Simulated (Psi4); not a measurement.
# C2H5NO (Acetaldoxime): M06-L/6-31G(d) (spherical functions, sweep point 5)

Aim: the vertical ionisation energy of C2H5NO (Acetaldoxime) at M06-L/6-31G* (spherical functions, sweep point 5), from 2 runs. 

The results are computed with Psi4 1.11.

4 further runs of the same task are left out: 4 set aside as unsound or not needed.

## 1. Starting point

C2H5NO: 9 atoms, total charge 0, spin state singlet. SMILES: `C/C=N/O`. The shape is that of a PBE0-D4/def2-TZVP optimisation. This is one conformer, not always the lowest.

Bond lengths: C1–C2 1.484 Å, C2–N3 1.265 Å, N3–O4 1.386 Å, C1–H5 1.094 Å, C1–H6 1.090 Å, C1–H7 1.094 Å, C2–H8 1.092 Å, O4–H9 0.961 Å. Some angles: C1–C2–N3 120.1°, C2–N3–O4 111.8°, C1–C2–H8 119.8°, N3–C2–H8 120.1°, C2–C1–H5 110.7°, C2–C1–H6 110.4°, C2–C1–H7 110.7°, N3–O4–H9 102.9°, H5–C1–H6 109.0°, H5–C1–H7 107.0°.

## 2. The energy at M06-L/6-31G(d) (spherical functions, sweep point 5)

job.in

```
memory 1600 mb

molecule system {
  0 1
  C     -1.88836552     1.11100778     1.30043393
  C     -0.30033417    -0.41481378    -0.43573305
  N      2.08225142    -0.23173711    -0.35507954
  O      3.23691188    -1.79474849    -2.10995481
  H     -3.06078940    -0.11438512     2.48291116
  H     -0.70613396     2.28227893     2.51331685
  H     -3.17319031     2.32904965     0.23275757
  H     -1.19383448    -1.69718193    -1.78422272
  H      5.00346565    -1.46950773    -1.84441049
  units au
  symmetry c1
}

set basis 6-31G*
set puream true
set scf_type pk
set dft_radial_points 75
set dft_spherical_points 302

E, wfn = energy('m06-l', return_wfn=True)
print_variables()
```

Run with:

```
$ psi4 -i job.in -o job.out -n 1
```

job.out:

```text
[...]
  Running in c1 symmetry.
[...]
  Nuclear repulsion =  118.021263546459693
[...]
  Multiplicity = 1
[...]
  Nalpha       = 16
  Nbeta        = 16
[...]
    Number of basis functions: 66
[...]
   @RKS iter   1:  -208.86301327095185   -3.02688e-01   1.03032e-02 ADIIS/DIIS
[...]
   @RKS iter   9:  -209.09766142910246   -8.37844e-09   7.67445e-07 DIIS
[...]
    Orbital Energies [Eh]
    ---------------------
    Doubly Occupied:
       1A    -19.014074     2A    -14.226576     3A    -10.082738
       4A    -10.058282     5A     -1.052315     6A     -0.828002
       7A     -0.689917     8A     -0.529287     9A     -0.495666
      10A     -0.416731    11A     -0.397288    12A     -0.369420
      13A     -0.351976    14A     -0.348701    15A     -0.233117
      16A     -0.216584
[...]
  @RKS Final Energy:  -209.09766142910246
   => Energetics <=
    Nuclear Repulsion Energy =            118.0212635464596929
    One-Electron Energy =                -517.2639640908125784
    Two-Electron Energy =                 218.3300482822986055
    DFT Exchange-Correlation Energy =     -28.1850091670481824
    Empirical Dispersion Energy =           0.0000000000000000
    VV10 Nonlocal Energy =                  0.0000000000000000
    Total Energy =                       -209.0976614291024589
[...]
 Multipole Moments:
 ------------------------------------------------------------------------------------
     Multipole            Electronic (a.u.)      Nuclear  (a.u.)        Total (a.u.)
 ------------------------------------------------------------------------------------
 L = 1.  Multiply by 2.5417464519 to convert [e a0] to [Debye]
 Dipole X            :          3.5861133           -3.7131397           -0.1270263
 Dipole Y            :         -1.5203397            1.5912147            0.0708750
 Dipole Z            :         -1.8293755            1.9126704            0.0832949
 Magnitude           :                                                    0.1676216
[...]
```

It took 11 s on 1 thread of Intel Xeon at 2.70GHz, shared host; peak memory 1 GiB.

## 3. The doublet cation, same level

input.inp

```
memory 1.6 GB

molecule system {
  1 2
  C     -1.88836552     1.11100778     1.30043393
  C     -0.30033417    -0.41481378    -0.43573305
  N      2.08225142    -0.23173711    -0.35507954
  O      3.23691188    -1.79474849    -2.10995481
  H     -3.06078940    -0.11438512     2.48291116
  H     -0.70613396     2.28227893     2.51331685
  H     -3.17319031     2.32904965     0.23275757
  H     -1.19383448    -1.69718193    -1.78422272
  H      5.00346565    -1.46950773    -1.84441049
  units au
  symmetry c1
}

set globals {
  basis 6-31G*
  reference uks
  puream true
  scf_type pk
  dft_radial_points 75
  dft_spherical_points 302
  maxiter 100
}

energy("m06-l")
print_variables()
```

Run with:

```
$ psi4 input.inp input.out -n 1
```

input.out:

```text
[...]
  Running in c1 symmetry.
[...]
  Nuclear repulsion =  118.021263546459693
[...]
  Multiplicity = 2
[...]
  Nalpha       = 16
  Nbeta        = 15
[...]
    Number of basis functions: 66
[...]
   @UKS iter   1:  -208.60054727205085   -4.02215e-02   7.94753e-03 DIIS/ADIIS
[...]
   @UKS iter  11:  -208.74807653852014   -4.24322e-09   3.64249e-07 DIIS
[...]
   @S^2 Observed:                7.528633442E-01
[...]
    Orbital Energies [Eh]
    ---------------------
    Alpha Occupied:
       1A    -19.364105     2A    -14.539638     3A    -10.394010
       4A    -10.285635     5A     -1.381151     6A     -1.143430
       7A     -0.943501     8A     -0.813194     9A     -0.782874
      10A     -0.711543    11A     -0.699972    12A     -0.630120
      13A     -0.619143    14A     -0.579201    15A     -0.534699
      16A     -0.521442
    Alpha Virtual:
      17A     -0.309398    18A     -0.194364    19A     -0.129605
      20A     -0.067797    21A     -0.056443    22A     -0.049021
      23A     -0.038075    24A      0.025934    25A      0.093699
[...]
  @UKS Final Energy:  -208.74807653852014
   => Energetics <=
    Nuclear Repulsion Energy =            118.0212635464596929
    One-Electron Energy =                -508.2734198905626499
    Two-Electron Energy =                 209.3078137476328209
    DFT Exchange-Correlation Energy =     -27.8037339420499947
    Empirical Dispersion Energy =           0.0000000000000000
    VV10 Nonlocal Energy =                  0.0000000000000000
    Total Energy =                       -208.7480765385201380
[...]
 Multipole Moments:
 ------------------------------------------------------------------------------------
     Multipole            Electronic (a.u.)      Nuclear  (a.u.)        Total (a.u.)
 ------------------------------------------------------------------------------------
 L = 1.  Multiply by 2.5417464519 to convert [e a0] to [Debye]
 Dipole X            :          3.5132533           -3.7131397           -0.1998864
 Dipole Y            :         -1.6364638            1.5912147           -0.0452491
 Dipole Z            :         -1.9518192            1.9126704           -0.0391488
 Magnitude           :                                                    0.2086496
[...]
```

Run time: 17 s. Hardware: 1 thread of Intel Xeon at 2.70GHz, shared host; peak memory 1 GiB.

## 4. Results

At M06-L/6-31G* (spherical functions, sweep point 5):

```
                                          quantity          value
                      singlet C2H5NO: total energy  -209.09766 Eh
                     singlet C2H5NO: dipole moment         0.43 D
                       singlet C2H5NO: HOMO energy       -5.89 eV
                       singlet C2H5NO: LUMO energy       -0.31 eV
                     singlet C2H5NO: HOMO–LUMO gap        5.59 eV
                      doublet cation: total energy  -208.74808 Eh
doublet cation: HOMO energy (highest over α and β)      -13.92 eV
 doublet cation: LUMO energy (lowest over α and β)      -13.03 eV
                              doublet cation: ⟨S²⟩          0.753
vertical ionisation energy (to the doublet cation)       9.513 eV
```

What this shows: Removing an electron at fixed nuclei costs 9.51 eV (219 kcal/mol). The negative HOMO energy of the first species, 5.89 eV, lies 3.62 eV below that difference.
